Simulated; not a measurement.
Input file for the program: U-B3LYP/cc-pV(T+d)Z on CCl, 2S+1 = 2, a point of a bond scan (R = 1.656 Å). Files ending in .json are basis or fitting sets from the Basis Set Exchange.

Input:
```yaml
crystal:
  periodic: [false, false, false]
  atoms:
    - {symbol: C, position_ang: [-0.00000000, -0.00000000, -1.22423840]}
    - {symbol: Cl, position_ang: [0.00000000, 0.00000000, 0.43208414]}
basis:
  gaussian:
    orbitals: cc-pV_T+d_Z.json
hamiltonian:
  xc: {name: B3LYP}
magnetization: {spin_polarized: true, initial_magnetization: 1}
```

Program output:

```
Functional definition: B3LYP
[...]
integrals: 0.01 GiB planned
489 factors; their error is unknown
mean field: 0.18 GiB planned
mean field evaluation 1: about -13554.7852 eV, gradient 1.7e1 eV
mean field evaluation 2: about -13552.1819 eV, gradient 2.7e1 eV
mean field evaluation 4: about -13556.3705 eV, gradient 6.5e-1 eV
mean field evaluation 8: about -13556.3774 eV, gradient 7.9e-2 eV
mean field evaluation 16: about -13556.3774 eV, gradient 3.0e-5 eV
mean field -13556.37743051 eV, -498.1876817288 hartree, gradient 3.1e-5 eV, S^2 0.754415; 0 other end points of the search recorded, 0 dependent functions left out
reference -13556.37761552 eV, -498.1876885276 hartree; 12, 11 occupied and 57, 58 virtual orbitals, 489 factors
Total energy: -13556.37761552 eV, -498.1876885276 hartree
```

The run converged.

Cost: roughly 1.5 core-seconds.
